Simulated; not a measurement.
Input file:

```yaml
crystal:
  periodic: [false, false, false]
  atoms:
    - {symbol: Ge, position_ang: [0.000034, -0.000003, -0.018730]}
    - {symbol: H, position_ang: [1.465006, 0.016889, 0.452573]}
    - {symbol: H, position_ang: [-0.748285, 1.261093, 0.448403]}
    - {symbol: H, position_ang: [-0.719150, -1.277779, 0.448837]}
basis:
  gaussian: {orbitals: def2-TZVP, fitting: {mean_field: def2-universal-jkfit}}
total_charge: 1
magnetization: {spin_polarized: false}
correlation: {method: ccsd, electrons: valence}
output: {forces: true}
```

```sh
$ dft run in.yaml --threads 1 --pin off --events-out ev --progress --plain --max-ram 2393MiB
```

The program prints:

```
320 factors; integrals over basis functions are off by at most 6.4e-1 eV
mean field evaluation 1: about -56511.2038 eV, gradient 1.0e1 eV
mean field evaluation 2: about -56511.5901 eV, gradient 2.4e0 eV
mean field evaluation 4: about -56511.6135 eV, gradient 2.5e-1 eV
mean field evaluation 8: about -56511.5905 eV, gradient 2.4e0 eV
mean field -56511.61355841 eV, -2076.7634933240 hartree, gradient 9.1e-7 eV, S^2 0.000000; 0 other end points of the search recorded, 0 dependent functions left out
9 core orbitals not correlated: weight in the atoms' cores, before any rotation towards them, 1.000 or more for the frozen orbitals, at most 0.000 for the correlated occupied ones
reference -56511.61355841 eV, -2076.7634933240 hartree; 8, 8 occupied and 49, 49 virtual orbitals, 320 factors
second order -6.19455179 eV of doubles, -0.00000000 eV of singles
cycle   1  -6.34982184 eV  change   -1.6e-1 eV  update   7.0e-2
cycle   2  -6.66021283 eV  change   -3.1e-1 eV  update   2.3e-2
cycle   3  -6.68667692 eV  change   -2.6e-2 eV  update   9.6e-3
cycle   4  -6.68440020 eV  change    2.3e-3 eV  update   2.3e-3
cycle   5  -6.68486890 eV  change   -4.7e-4 eV  update   5.8e-4
cycle   6  -6.68469200 eV  change    1.8e-4 eV  update   2.1e-4
cycle   7  -6.68470619 eV  change   -1.4e-5 eV  update   5.3e-5
cycle   8  -6.68472691 eV  change   -2.1e-5 eV  update   1.5e-5
cycle   9  -6.68472679 eV  change    1.2e-7 eV  update   3.6e-6
the calculation of the forces begins
Total energy: -56518.29828520 eV, -2077.0091525025 hartree
Atom 0 at     0.000034    -0.000003    -0.018730 Å, force    -0.005695     0.000475     3.158566 eV/Å
Atom 1 at     1.465006     0.016889     0.452573 Å, force     0.164625     0.001709    -1.052561 eV/Å
Atom 2 at    -0.748285     1.261093     0.448403 Å, force    -0.081082     0.139827    -1.053027 eV/Å
Atom 3 at    -0.719150    -1.277779     0.448837 Å, force    -0.077848    -0.142011    -1.052979 eV/Å
Dipole moment:     0.000260    -0.000022    -0.144445 e Å
```

Forces (eV/Å):
```
Ge  -0.006  0.000  3.159
H    0.165  0.002 -1.053
H   -0.081  0.140 -1.053
H   -0.078 -0.142 -1.053
```

Ran on 1 thread of Intel Xeon Platinum 8488C, shared host: 1.6 s wall, 0.15 GiB peak host memory.
